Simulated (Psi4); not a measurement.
# C2H3B (BH2(CCH)) at B3LYP/def2-SVPD

What is the energy change on altering one bond length of C2H3B (BH2(CCH)) at B3LYP/def2-SVPD? The job is set up through a Python script.

The calculation is run with Psi4 1.11.

### Step 1. The molecule

The species is C2H3B (6 atoms), meant as a singlet with charge 0. SMILES: `[H]B([H])C#C`. The coordinates come from a GFN2-xTB relaxation.

Bond lengths: B1–C4 1.497 Å, C4–C5 1.207 Å, B1–H2 1.170 Å, B1–H3 1.170 Å, C5–H6 1.052 Å. Angles: B1–C4–C5 179.9°, H2–B1–C4 119.5°, H3–B1–C4 119.5°, C4–C5–H6 179.8°, H2–B1–H3 121.0°.

### Step 2. The energy at B3LYP/def2-SVPD

calc.py reads:

```python
import psi4

psi4.set_memory(1600000000)
psi4.set_num_threads(1)
psi4.core.set_output_file('run.log', False)

mol = psi4.geometry("""
B      0.568000     0.981560     0.005360
H      1.733690     0.971960     0.100340
H     -0.021130     1.988210    -0.085920
C     -0.181700    -0.313780    -0.000530
C     -0.784880    -1.359230    -0.006870
H     -1.313990    -2.268710    -0.012390
symmetry c1
""")

psi4.set_options({
    'basis': 'def2-SVPD',
    'puream': True,
    'e_convergence': 1e-09,
    'd_convergence': 1e-08,
    'scf_type': 'pk',
    'dft_radial_points': 99,
    'dft_spherical_points': 590,
})

e, wfn = psi4.energy('B3LYP', return_wfn=True)
psi4.oeprop(wfn, 'MULLIKEN_CHARGES', 'WIBERG_LOWDIN_INDICES', 'DIPOLE', title='B3LYP')
print(f'B3LYP energy: {e:.10f} Eh')
for k, v in sorted(psi4.core.scalar_variables().items()):
    print(f'{k:45s} {v:18.10f}')
```

Launch:

```sh
$ python calc.py
```

run.log (excerpt; [...] marks lines left out):

```text
[...]
  Running in c1 symmetry.
[...]
  Nuclear repulsion =   47.010411207859988
[...]
  Multiplicity = 1
[...]
  Nalpha       = 10
  Nbeta        = 10
[...]
    Number of basis functions: 84
[...]
   @RKS iter   1:  -102.52386048543563   -5.55760e-01   6.41077e-03 DIIS/ADIIS
[...]
   @RKS iter  10:  -102.71057083075657   -1.79909e-11   7.70055e-09 DIIS
[...]
    Orbital Energies [Eh]
    ---------------------
    Doubly Occupied:
       1A    -10.213317     2A    -10.189303     3A     -6.779064
       4A     -0.760994     5A     -0.586387     6A     -0.527585
       7A     -0.406411     8A     -0.383090     9A     -0.320047
      10A     -0.290286
[...]
  @RKS Final Energy:  -102.71057083075657
   => Energetics <=
    Nuclear Repulsion Energy =             47.0104112078599883
    One-Electron Energy =                -229.2456819285749532
    Two-Electron Energy =                  92.4121009838555523
    DFT Exchange-Correlation Energy =     -12.8874010938971537
    Empirical Dispersion Energy =           0.0000000000000000
    VV10 Nonlocal Energy =                  0.0000000000000000
    Total Energy =                       -102.7105708307565664
[...]
 Multipole Moments:
 ------------------------------------------------------------------------------------
     Multipole            Electronic (a.u.)      Nuclear  (a.u.)        Total (a.u.)
 ------------------------------------------------------------------------------------
 L = 1.  Multiply by 2.5417464519 to convert [e a0] to [Debye]
 Dipole X            :         -0.2643979            0.0735954           -0.1908025
 Dipole Y            :         -0.4591421            0.1311336           -0.3280086
 Dipole Z            :         -0.0001163           -0.0018526           -0.0019689
 Magnitude           :                                                    0.3794721
[...]
  Mulliken Charges: (a.u.)
   Center  Symbol    Alpha    Beta     Spin     Total
       1     B     2.99200  2.99200  0.00000 -0.98401
       2     H     0.32781  0.32781  0.00000  0.34437
       3     H     0.32804  0.32804  0.00000  0.34391
       4     C     2.62793  2.62793  0.00000  0.74415
       5     C     3.10414  3.10414  0.00000 -0.20828
       6     H     0.62007  0.62007  0.00000 -0.24015
   Total alpha = 10.00000, Total beta = 10.00000, Total charge =  0.00000
  Wiberg Bond Indices using Orthogonal Lowdin Orbitals:
[...]
```

Standard output:

```text
B3LYP energy: -102.7105708308 Eh
CURRENT ENERGY                                   -102.7105708308
CURRENT REFERENCE ENERGY                         -102.7105708308
DD SOLVATION ENERGY                                 0.0000000000
DFT FUNCTIONAL TOTAL ENERGY                      -102.7105708308
DFT TOTAL ENERGY                                 -102.7105708308
DFT VV10 ENERGY                                     0.0000000000
DFT XC ENERGY                                     -12.8874010939
GRID ELECTRONS ALPHA                                9.9999999677
GRID ELECTRONS BETA                                 9.9999999677
GRID ELECTRONS TOTAL                               19.9999999354
NUCLEAR REPULSION ENERGY                           47.0104112079
ONE-ELECTRON ENERGY                              -229.2456819286
PCM POLARIZATION ENERGY                             0.0000000000
PE ENERGY                                           0.0000000000
SCF ITERATION ENERGY                             -102.7105708308
SCF ITERATIONS                                     10.0000000000
SCF TOTAL ENERGY                                 -102.7105708308
TWO-ELECTRON ENERGY                                92.4121009839
XC GRID RADIAL POINTS                              99.0000000000
XC GRID SPHERICAL POINTS                          590.0000000000
XC GRID TOTAL POINTS                           338317.0000000000
```

It took 9.6 s on 1 thread of AMD EPYC 9R45 (Zen 5), shared host; peak memory 1.1 GiB.

### Step 3. The distorted shape: energy and forces at B3LYP/def2-SVPD

job.py reads:

```python
import psi4

psi4.set_memory('1600 MB')
psi4.set_num_threads(1)
psi4.core.set_output_file('run.log', False)

molecule = psi4.geometry("""
0 1
B      1.41532739     2.44757895     0.01372319
H      3.61816223     2.42943757     0.19320938
H      0.30203304     4.34987175    -0.15877101
C     -0.00140029    -0.00025889     0.00259270
C     -1.48320824    -2.56857244    -0.01298242
H     -2.48308123    -4.28724056    -0.02341371
units bohr
symmetry c1
no_reorient
no_com
""")

psi4.set_options({
    'puream': True,
    'e_convergence': 1e-09,
    'd_convergence': 1e-08,
    'scf_type': 'pk',
    'dft_radial_points': 99,
    'dft_spherical_points': 590,
})

result, w = psi4.gradient('b3lyp/def2-SVPD', return_wfn=True)
print('gradient / Eh bohr^-1')
print(result.np.round(6))
print(f'energy = {w.energy():.10f} Eh')
```

Launch:

```sh
$ python job.py
```

run.log (excerpt; [...] marks lines left out):

```text
[...]
  Running in c1 symmetry.
[...]
  Nuclear repulsion =   42.231043542618266
[...]
  Multiplicity = 1
[...]
  Nalpha       = 10
  Nbeta        = 10
[...]
    Number of basis functions: 84
[...]
   @RKS iter   1:  -102.38973019449155   -7.50418e-01   6.49452e-03 DIIS/ADIIS
[...]
   @RKS iter  13:  -102.59017817562139   -9.09495e-13   1.13247e-09 DIIS
[...]
    Orbital Energies [Eh]
    ---------------------
    Doubly Occupied:
       1A    -10.289846     2A    -10.269153     3A     -6.783551
       4A     -0.706610     5A     -0.616744     6A     -0.512897
       7A     -0.411666     8A     -0.382555     9A     -0.287473
      10A     -0.260370
[...]
  @RKS Final Energy:  -102.59017817562139
   => Energetics <=
    Nuclear Repulsion Energy =             42.2310435426182664
    One-Electron Energy =                -219.4568894555443705
    Two-Electron Energy =                  87.3205170108727486
    DFT Exchange-Correlation Energy =     -12.6848492735680338
    Empirical Dispersion Energy =           0.0000000000000000
    VV10 Nonlocal Energy =                  0.0000000000000000
    Total Energy =                       -102.5901781756213893
[...]
 Multipole Moments:
 ------------------------------------------------------------------------------------
     Multipole            Electronic (a.u.)      Nuclear  (a.u.)        Total (a.u.)
 ------------------------------------------------------------------------------------
 L = 1.  Multiply by 2.5417464519 to convert [e a0] to [Debye]
 Dipole X            :          0.1618174           -0.3939002           -0.2320828
 Dipole Y            :          0.2844820           -0.6830245           -0.3985425
 Dipole Z            :         -0.0198382            0.0173023           -0.0025359
 Magnitude           :                                                    0.4611995
[...]
  -Total Gradient:
     Atom            X                  Y                   Z
    ------   -----------------  -----------------  -----------------
       1        0.011061182792     0.018909391187     0.000141354364
       2       -0.016125522793     0.000676920601    -0.001360416877
       3        0.008541041747    -0.013493026547     0.001252698149
       4        0.128456371370     0.222415050856     0.001364316966
       5       -0.143910586815    -0.248951156432    -0.001524672912
       6        0.011977615455     0.020442993178     0.000126720856
[...]
```

The script printed:

```text
gradient / Eh bohr^-1
[[ 1.10610e-02  1.89090e-02  1.41000e-04]
 [-1.61260e-02  6.77000e-04 -1.36000e-03]
 [ 8.54100e-03 -1.34930e-02  1.25300e-03]
 [ 1.28456e-01  2.22415e-01  1.36400e-03]
 [-1.43911e-01 -2.48951e-01 -1.52500e-03]
 [ 1.19780e-02  2.04430e-02  1.27000e-04]]
energy = -102.5901781756 Eh
```

Run time: 15 s. Hardware: 1 thread of AMD EPYC 9R45 (Zen 5), shared host; peak memory 1.1 GiB.

### Step 4. What came out

At B3LYP/def2-SVPD:

| quantity | value |
| --- | --- |
| first shape: total energy | -102.71057 Eh |
| first shape: dipole moment | 0.96 D |
| first shape: HOMO energy | -7.90 eV |
| first shape: LUMO energy | -2.60 eV |
| first shape: HOMO–LUMO gap | 5.30 eV |
| distorted shape: total energy | -102.59018 Eh |
| distorted shape: dipole moment | 1.17 D |
| distorted shape: HOMO energy | -7.09 eV |
| distorted shape: LUMO energy | -3.47 eV |
| distorted shape: HOMO–LUMO gap | 3.62 eV |
| distorted shape: largest force on an atom | 14.787 eV/Å |
| energy change with the C4–C5 bond stretched from 1.207 to 1.569 Å | 3.276 eV |

What this shows: With the C4–C5 bond stretched from 1.207 to 1.569 Å the energy rises by 3.28 eV (76 kcal/mol). The first shape isn't relaxed at this level, so the change isn't measured from a minimum.
